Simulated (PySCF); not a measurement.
# C5H11Cl (1-chloropentane) at 5 levels

Wanted: a comparison of 5 runs (HF/STO-3G, HF/3-21G, B3LYP/6-31G*, BHLYP/6-31G*, CAM-B3LYP/6-31G*) of C5H11Cl (1-chloropentane). The job is set up through a Python script.

The calculation is run with PySCF 2.14.0.

1 further run of the same task is left out (set aside as unsound or not needed).

### 1 The structure to begin with

The species is C5H11Cl (17 atoms), meant as a singlet with charge 0. SMILES: `CCCCCCl`. The coordinates come from a GFN2-xTB relaxation. This is one conformer, not always the lowest.

Bond lengths: C1–C2 1.523 Å, C2–C3 1.526 Å, C3–C4 1.527 Å, C4–C5 1.519 Å, C5–Cl6 1.787 Å, C1–H7 1.088 Å, C1–H8 1.087 Å, C1–H9 1.088 Å, C2–H10 1.093 Å, C2–H11 1.092 Å, C3–H12 1.091 Å, C3–H13 1.093 Å, C4–H14 1.093 Å, C4–H15 1.092 Å, C5–H16 1.090 Å, C5–H17 1.090 Å. Some angles: C1–C2–C3 111.6°, C2–C3–C4 112.0°, C3–C4–C5 112.5°, C4–C5–Cl6 111.1°, C1–C2–H10 109.4°, C1–C2–H11 109.4°, C3–C2–H10 109.3°, C3–C2–H11 109.3°, C2–C1–H7 110.5°, C2–C1–H8 110.6°.

### 2 The energy at HF/STO-3G (run 1)

Input file calc.py:

```python
from pyscf import gto

mol = gto.Mole()
mol.atom = '''
C       -1.545410      -1.633230      -1.200500
C       -0.884480      -1.081490       0.056300
C        0.058110       0.075270      -0.265420
C        0.735700       0.625600       0.987340
C        1.693050       1.763880       0.678780
Cl       0.816540       3.193550       0.061430
H       -2.126310      -0.859120      -1.696740
H       -2.210830      -2.456850      -0.953190
H       -0.794710      -1.997160      -1.898530
H       -0.324040      -1.878110       0.551510
H       -1.654690      -0.738030       0.750420
H       -0.504450       0.875590      -0.749370
H        0.822770      -0.266400      -0.967330
H        1.308820      -0.169050       1.472850
H       -0.022380       0.971380       1.692920
H        2.223300       2.092030       1.572780
H        2.409030       1.482150      -0.093250
'''
mol.max_memory = 1860
mol.basis = 'sto-3g'
mol.spin = 0
mol.verbose = 3
mol.build()

mf = mol.RHF()
mf.conv_tol = 1e-10
mf.kernel()
if not mf.converged:
    mf = mf.newton().run(mf.mo_coeff, mf.mo_occ)

e_final = mf.e_tot
print(f'total energy: {e_final:.8f} hartree')
```

Command:

```
$ OMP_NUM_THREADS=1 python calc.py
```

The program printed:

```text
converged SCF energy = -648.045064462225
total energy: -648.04506446 hartree
```

Run time: 2.2 s. Hardware: 1 thread of Intel Xeon at 2.70GHz, shared host; peak memory 0.12 GiB.

### 3 The energy at HF/3-21G (run 2)

Input file run.py:

```python
from pyscf import gto

molecule = gto.M(
    atom='''
C     -2.920402    -3.086357    -2.268616
C     -1.671425    -2.043720     0.106392
C      0.109812     0.142240    -0.501571
C      1.390272     1.182213     1.865802
C      3.199401     3.333250     1.282708
Cl     1.543037     6.034935     0.116086
H     -4.018144    -1.623502    -3.206374
H     -4.177863    -4.642774    -1.801268
H     -1.501784    -3.774085    -3.587702
H     -0.612347    -3.549114     1.042203
H     -3.126911    -1.394675     1.418088
H     -0.953272     1.654625    -1.416104
H      1.554810    -0.503423    -1.827989
H      2.473311    -0.319458     2.783283
H     -0.042292     1.835642     3.199155
H      4.201428     3.953364     2.972123
H      4.552407     2.800858    -0.176217
''',
    max_memory=1860,
    verbose=3,
    charge=0,
    unit='bohr',
    basis='3-21g',
)

mf = molecule.RHF()
mf.conv_tol = 1e-10
mf.kernel()
if not mf.converged:
    mf = mf.newton().run(mf.mo_coeff, mf.mo_occ)

etot = mf.e_tot
print('E = %.10f Eh' % etot)
```

Command:

```
$ OMP_NUM_THREADS=1 python run.py
```

The program printed:

```text
converged SCF energy = -651.96649579116
E = -651.9664957912 Eh
```

Run time: 2.1 s. Hardware: 1 thread of Intel Xeon at 2.70GHz, shared host; peak memory 0.16 GiB.

Run 3 isn't shown in full; the table further down has it.

### 4 A single-point energy at BHLYP/6-31G(d) (spherical functions) (run 4)

Input file mol.xyz:

```xyz
17
C5H11Cl
C     -1.545410    -1.633230    -1.200500
C     -0.884480    -1.081490     0.056300
C      0.058110     0.075270    -0.265420
C      0.735700     0.625600     0.987340
C      1.693050     1.763880     0.678780
Cl     0.816540     3.193550     0.061430
H     -2.126310    -0.859120    -1.696740
H     -2.210830    -2.456850    -0.953190
H     -0.794710    -1.997160    -1.898530
H     -0.324040    -1.878110     0.551510
H     -1.654690    -0.738030     0.750420
H     -0.504450     0.875590    -0.749370
H      0.822770    -0.266400    -0.967330
H      1.308820    -0.169050     1.472850
H     -0.022380     0.971380     1.692920
H      2.223300     2.092030     1.572780
H      2.409030     1.482150    -0.093250
```

Input file calc.py:

```python
# 1-chloropentane
from pyscf import gto, dft

mol = gto.M(
    atom='mol.xyz',
    basis='6-31g*',
    max_memory=1860,
    charge=0,
    spin=0,
    verbose=4,
)

mf = dft.RKS(mol, xc='bhandhlyp')
mf.grids.level = 5
mf.conv_tol = 1e-10
mf.kernel()
if not mf.converged:
    mf = mf.newton().run(mf.mo_coeff, mf.mo_occ)

e_tot = mf.e_tot
print('E = %.10f Eh' % e_tot)
```

Command:

```
$ OMP_NUM_THREADS=1 python calc.py
```

The program printed:

```text
PySCF version 2.14.0

[... 85 lines left out ...]
converged SCF energy = -657.212142115304
E = -657.2121421153 Eh
```

It took 48 s on 1 thread of Intel Xeon at 2.70GHz, shared host; peak memory 0.61 GiB.

### 5 The energy at CAM-B3LYP/6-31G(d) (spherical functions) (run 5)

Input file start.xyz:

```xyz
17
C5H11Cl
C     -1.545410    -1.633230    -1.200500
C     -0.884480    -1.081490     0.056300
C      0.058110     0.075270    -0.265420
C      0.735700     0.625600     0.987340
C      1.693050     1.763880     0.678780
Cl     0.816540     3.193550     0.061430
H     -2.126310    -0.859120    -1.696740
H     -2.210830    -2.456850    -0.953190
H     -0.794710    -1.997160    -1.898530
H     -0.324040    -1.878110     0.551510
H     -1.654690    -0.738030     0.750420
H     -0.504450     0.875590    -0.749370
H      0.822770    -0.266400    -0.967330
H      1.308820    -0.169050     1.472850
H     -0.022380     0.971380     1.692920
H      2.223300     2.092030     1.572780
H      2.409030     1.482150    -0.093250
```

Input file job.py:

```python
from pyscf import gto, dft

mol = gto.Mole()
mol.atom = 'start.xyz'
mol.verbose = 3
mol.basis = '6-31g*'
mol.max_memory = 1860
mol.build()

mf = dft.RKS(mol, xc='cam-b3lyp')
mf.conv_tol = 1e-10
mf.grids.level = 5
mf.kernel()
if not mf.converged:
    mf = mf.newton().run(mf.mo_coeff, mf.mo_occ)

energy = mf.e_tot
print('E(%s) = %.9f' % ('CAM-B3LYP', energy))
```

Command:

```
$ OMP_NUM_THREADS=1 python job.py
```

The program printed:

```text
converged SCF energy = -657.228160314896
E(CAM-B3LYP) = -657.228160315
```

Wall time 95 s (1 thread of Intel Xeon at 2.70GHz, shared host); peak memory 0.61 GiB.

### 6 The series

```tsv
run	level	integration grid	energy (Eh)	dipole moment (D)	HOMO energy (eV)	LUMO energy (eV)	wall time
1	HF/STO-3G	–	-648.045064	2.43	-10.05	10.27	2.2 s
2	HF/3-21G	–	-651.966496	2.60	-11.54	5.77	2.1 s
3	B3LYP/6-31G* (spherical functions)	5	-657.358716	2.09	-7.82	1.11	53 s
4	BHLYP/6-31G* (spherical functions)	5	-657.212142	2.18	-9.41	2.59	48 s
5	CAM-B3LYP/6-31G* (spherical functions)	5	-657.228160	2.13	-9.49	2.61	95 s
```

### 7 Summary of results

| quantity | value |
| --- | --- |
| run 5: total energy | -657.22816 Eh |
| run 5: dipole moment | 2.13 D |
| run 5: HOMO energy | -9.49 eV |
| run 5: LUMO energy | 2.61 eV |
| run 5: HOMO–LUMO gap | 12.10 eV |

What this shows: The dipole moment (its size) runs from 2.09 D (B3LYP/6-31G*) to 2.60 D (HF/3-21G). The two ends differ in method and basis. The HOMO–LUMO gap runs from 8.94 eV (B3LYP/6-31G*) to 20.32 eV (HF/STO-3G). Totals of different functionals can't be ranked against each other. In run 1 the basis is minimal, so the values are rough. All runs together took 3.3 min, the longest 95 s.
